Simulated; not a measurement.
Nudged elastic band run: C2H3OS, charge +1

input.yaml

```yaml
crystal:
  periodic: [false, false, false]
  atoms:
    - { symbol: C, position_ang: [-0.854652, 1.121172, -0.511051] }
    - { symbol: C, position_ang: [-0.404908, 0.624506, 0.60143] }
    - { symbol: O, position_ang: [0.739803, -0.111678, 0.179825] }
    - { symbol: S, position_ang: [0.710532, -1.80424, 0.342388] }
    - { symbol: H, position_ang: [-1.012936, 1.493088, -1.528999] }
    - { symbol: H, position_ang: [-0.696361, 0.666846, 1.666756] }
    - { symbol: H, position_ang: [1.518522, -1.989685, -0.750338] }
total_charge: 1
basis:
  gaussian: { orbitals: def2-SVP }
hamiltonian:
  xc: pbe
neb:
  order_check: false
  images: 7
  f_tol: 0.05
  max_iterations: 60
  final_atoms:
    - { symbol: C, position_ang: [-0.95573099, 1.28032768, 0.12760957] }
    - { symbol: C, position_ang: [-0.03285137, 0.3694953, 0.01979614] }
    - { symbol: O, position_ang: [0.89208668, -0.41230203, -0.08119389] }
    - { symbol: S, position_ang: [0.714372, -2.2467375, -0.16502911] }
    - { symbol: H, position_ang: [-1.41027254, 1.72531018, -0.78016581] }
    - { symbol: H, position_ang: [-1.28477386, 1.62339715, 1.12900957] }
    - { symbol: H, position_ang: [2.07717009, -2.33948178, -0.25001546] }
  initial_path:
    images:
      - { positions_ang: [[-0.854652, 1.121172, -0.511051], [-0.404908, 0.624506, 0.60143], [0.739803, -0.111678, 0.179825], [0.710532, -1.80424, 0.342388], [-1.012936, 1.493088, -1.528999], [-0.696361, 0.666846, 1.666756], [1.518522, -1.989685, -0.750338]] }
      - { positions_ang: [[-0.87759129, 1.19107009, -0.50740961], [-0.39826308, 0.59289729, 0.4990177], [0.67105301, -0.21435838, 0.08527327], [0.76494037, -1.81326103, 0.40961432], [-1.1039963, 1.66040711, -1.42186503], [-0.66121707, 0.64670858, 1.56814934], [1.60507436, -2.06345465, -0.63276899]] }
      - { positions_ang: [[-0.90053059, 1.26096819, -0.50376823], [-0.39161816, 0.56128858, 0.3966054], [0.60230301, -0.31703877, -0.00927846], [0.81934874, -1.82228207, 0.47684064], [-1.1950566, 1.82772622, -1.31473107], [-0.62607313, 0.62657115, 1.46954269], [1.69162672, -2.1372243, -0.51519997]] }
      - { positions_ang: [[-0.92346988, 1.33086628, -0.50012684], [-0.38497323, 0.52967987, 0.29419309], [0.53355302, -0.41971915, -0.10383018], [0.8737571, -1.8313031, 0.54406696], [-1.2861169, 1.99504533, -1.2075971], [-0.5909292, 0.60643373, 1.37093603], [1.77817909, -2.21099395, -0.39763096]] }
      - { positions_ang: [[-0.94640917, 1.40076437, -0.49648546], [-0.37832831, 0.49807116, 0.19178079], [0.46480303, -0.52239953, -0.19838191], [0.92816547, -1.84032414, 0.61129328], [-1.3771772, 2.16236443, -1.10046314], [-0.55578526, 0.5862963, 1.27232938], [1.86473145, -2.28476359, -0.28006194]] }
      - { positions_ang: [[-0.94873963, 1.3706552, -0.3404617], [-0.29195908, 0.46592719, 0.14878463], [0.57162394, -0.49487516, -0.16908491], [0.8747171, -1.94192748, 0.41721268], [-1.38545104, 2.05310087, -1.02038881], [-0.73803241, 0.84557151, 1.23649943], [1.91784111, -2.29844314, -0.27255032]] }
      - { positions_ang: [[-0.95107008, 1.34054603, -0.18443794], [-0.20558984, 0.43378323, 0.10578847], [0.67844485, -0.46735078, -0.1397879], [0.82126874, -2.04353082, 0.22313208], [-1.39372487, 1.94383731, -0.94031448], [-0.92027956, 1.10484672, 1.20066947], [1.97095077, -2.31212269, -0.2650387]] }
      - { positions_ang: [[-0.95340054, 1.31043686, -0.02841418], [-0.11922061, 0.40163926, 0.0627923], [0.78526577, -0.4398264, -0.1104909], [0.76782037, -2.14513416, 0.02905148], [-1.40199871, 1.83457375, -0.86024014], [-1.10252671, 1.36412193, 1.16483952], [2.02406043, -2.32580224, -0.25752708]] }
      - { positions_ang: [[-0.95573099, 1.28032768, 0.12760957], [-0.03285137, 0.3694953, 0.01979614], [0.89208668, -0.41230203, -0.08119389], [0.714372, -2.2467375, -0.16502911], [-1.41027254, 1.72531018, -0.78016581], [-1.28477386, 1.62339715, 1.12900957], [2.07717009, -2.33948178, -0.25001546]] }
```

Launched with:

```bash
$ dft run input.yaml --threads 1 --pin off --max-ram 2048MiB --backend cpu --events-out ev --progress --plain --runs-dir out
```

Output, in part (warnings, iteration lines, the closing report on the highest movable image, with atoms numbered from 0):

```
NEB end point (image 0): max|allowed force component| = 4.327e-3 eV/Å (the criterion of neb.relax_end_points is 1.000e-2)
NEB end point (image 8): max|allowed force component| = 1.025e-2 eV/Å (the criterion of neb.relax_end_points is 1.000e-2)
NEB iter   1: max|band force component| = 5.755e0 eV/Å  barrier→ = 1.3463 eV  barrier← = 3.3395 eV  Δτ_max = 0.1966 Å  (591 SCF iters)
NEB iter   2: max|band force component| = 2.641e0 eV/Å  barrier→ = 0.6505 eV  barrier← = 2.6437 eV  Δτ_max = 0.2000 Å  (354 SCF iters)
NEB iter   3: max|band force component| = 2.191e0 eV/Å  barrier→ = 0.3065 eV  barrier← = 2.2997 eV  Δτ_max = 0.1967 Å  (365 SCF iters)
NEB iter   4: max|band force component| = 2.168e0 eV/Å  barrier→ = 0.3558 eV  barrier← = 2.3489 eV  Δτ_max = 0.1246 Å  (349 SCF iters)
NEB iter   5: max|band force component| = 9.927e-1 eV/Å  barrier→ = 0.2460 eV  barrier← = 2.2391 eV  Δτ_max = 0.0827 Å  (311 SCF iters)
NEB iter   6: max|band force component| = 7.632e-1 eV/Å  barrier→ = 0.2438 eV  barrier← = 2.2369 eV  Δτ_max = 0.0751 Å  (289 SCF iters)
NEB iter   7: max|band force component| = 6.748e-1 eV/Å  barrier→ = 0.2392 eV  barrier← = 2.2323 eV  Δτ_max = 0.0560 Å  (292 SCF iters)
NEB iter   8: max|band force component| = 4.917e-1 eV/Å  barrier→ = 0.2363 eV  barrier← = 2.2294 eV  CI = image 3  Δτ_max = 0.1124 Å  (295 SCF iters)
NEB iter   9: max|band force component| = 3.193e-1 eV/Å  barrier→ = 0.2383 eV  barrier← = 2.2315 eV  CI = image 3  Δτ_max = 0.1686 Å  (305 SCF iters)
NEB iter  10: max|band force component| = 9.255e-1 eV/Å  barrier→ = 0.2378 eV  barrier← = 2.2310 eV  CI = image 3  Δτ_max = 0.0844 Å  (306 SCF iters)
NEB iter  11: max|band force component| = 6.450e-1 eV/Å  barrier→ = 0.2378 eV  barrier← = 2.2309 eV  CI = image 3  Δτ_max = 0.1632 Å  (273 SCF iters)
NEB iter  12: max|band force component| = 2.541e-1 eV/Å  barrier→ = 0.2378 eV  barrier← = 2.2310 eV  CI = image 3  Δτ_max = 0.1584 Å  (298 SCF iters)
NEB iter  13: max|band force component| = 1.774e0 eV/Å  barrier→ = 0.2377 eV  barrier← = 2.2309 eV  CI = image 3  Δτ_max = 0.0854 Å  (302 SCF iters)
NEB iter  14: max|band force component| = 7.799e-1 eV/Å  barrier→ = 0.2377 eV  barrier← = 2.2309 eV  CI = image 3  Δτ_max = 0.1077 Å  (255 SCF iters)
NEB iter  15: max|band force component| = 2.320e-1 eV/Å  barrier→ = 0.2377 eV  barrier← = 2.2309 eV  CI = image 3  Δτ_max = 0.0193 Å  (239 SCF iters)
NEB iter  16: max|band force component| = 1.217e-1 eV/Å  barrier→ = 0.2377 eV  barrier← = 2.2309 eV  CI = image 3  Δτ_max = 0.0067 Å  (220 SCF iters)
NEB iter  17: max|band force component| = 8.317e-2 eV/Å  barrier→ = 0.2377 eV  barrier← = 2.2309 eV  CI = image 3  Δτ_max = 0.1747 Å  (219 SCF iters)
NEB iter  18: max|band force component| = 3.267e0 eV/Å  barrier→ = 0.2377 eV  barrier← = 2.2309 eV  CI = image 3  Δτ_max = 0.0843 Å  (226 SCF iters)
NEB iter  19: max|band force component| = 6.382e-1 eV/Å  barrier→ = 0.2377 eV  barrier← = 2.2309 eV  CI = image 3  Δτ_max = 0.1332 Å  (227 SCF iters)
NEB iter  20: max|band force component| = 3.702e-1 eV/Å  barrier→ = 0.2377 eV  barrier← = 2.2309 eV  CI = image 3  Δτ_max = 0.1687 Å  (221 SCF iters)
NEB iter  21: max|band force component| = 1.027e0 eV/Å  barrier→ = 0.2377 eV  barrier← = 2.2309 eV  CI = image 3  Δτ_max = 0.0858 Å  (225 SCF iters)
NEB iter  22: max|band force component| = 2.590e-1 eV/Å  barrier→ = 0.2377 eV  barrier← = 2.2309 eV  CI = image 3  Δτ_max = 0.0601 Å  (217 SCF iters)
NEB iter  23: max|band force component| = 7.792e-1 eV/Å  barrier→ = 0.2377 eV  barrier← = 2.2309 eV  CI = image 3  Δτ_max = 0.0307 Å  (219 SCF iters)
NEB iter  24: max|band force component| = 1.940e-1 eV/Å  barrier→ = 0.2377 eV  barrier← = 2.2309 eV  CI = image 3  Δτ_max = 0.0103 Å  (192 SCF iters)
NEB iter  25: max|band force component| = 4.243e-2 eV/Å  barrier→ = 0.2377 eV  barrier← = 2.2309 eV  CI = image 3  Δτ_max = 0.0000 Å  (497 SCF iters)
Total energy: -14976.18840626 eV, -550.3647727050 hartree
Atom 0 at    -0.966154     1.373155    -0.531129 Å, force     0.000002    -0.000007     0.000003 eV/Å
Atom 1 at    -0.281816     0.428646     0.059738 Å, force     0.000000     0.000003    -0.000002 eV/Å
Atom 2 at     0.526562    -0.485695    -0.461660 Å, force     0.000019    -0.000003    -0.000014 eV/Å
Atom 3 at     0.707887    -1.868753     0.599257 Å, force    -0.000035     0.000003     0.000016 eV/Å
Atom 4 at    -1.482090     2.266376    -0.902210 Å, force    -0.000001    -0.000005     0.000003 eV/Å
Atom 5 at    -0.427074     0.466140     1.188710 Å, force     0.000001     0.000003     0.000005 eV/Å
Atom 6 at     1.922686    -2.179861     0.047305 Å, force     0.000014     0.000007    -0.000012 eV/Å
Dipole moment:    -0.288611     0.612805     0.021059 e Å
```

The forces met the threshold. A vibrational analysis at the climbing image gives one clearly imaginary mode, 197i cm⁻¹: a first-order saddle point. The orbitals stay closed-shell, which can raise the energy where a bond breaks towards radicals; this wasn't checked here. Limits of this set-up: the dipole of an ion depends on the origin.

Final band (atoms are numbered from 1 in the order of the input):

| image | path coordinate (Å) | energy (eV) | C2–H6 (Å) | C1–H6 (Å) | dihedral C2–O3–S4–H7 (°) |
| --- | --- | --- | --- | --- | --- |
| 0 | 0.00 | 0.000 | 1.11 | 2.23 | 149 |
| 1 | 0.64 | 0.057 | 1.11 | 2.19 | 167 |
| 2 | 1.28 | 0.171 | 1.12 | 2.13 | -174 |
| 3 | 1.92 | 0.238 | 1.14 | 2.02 | -155 |
| 4 | 2.43 | 0.122 | 1.20 | 1.66 | -157 |
| 5 | 2.94 | -0.835 | 1.52 | 1.22 | -172 |
| 6 | 3.45 | -1.640 | 1.85 | 1.12 | -175 |
| 7 | 3.96 | -1.925 | 2.01 | 1.11 | -169 |
| 8 | 4.47 | -1.993 | 2.09 | 1.11 | -180 |

Run time: 3.8 min on 1 thread of Intel(R) Xeon(R) Platinum 8488C (Sapphire Rapids), on a shared host, peak memory 0.15 GiB.
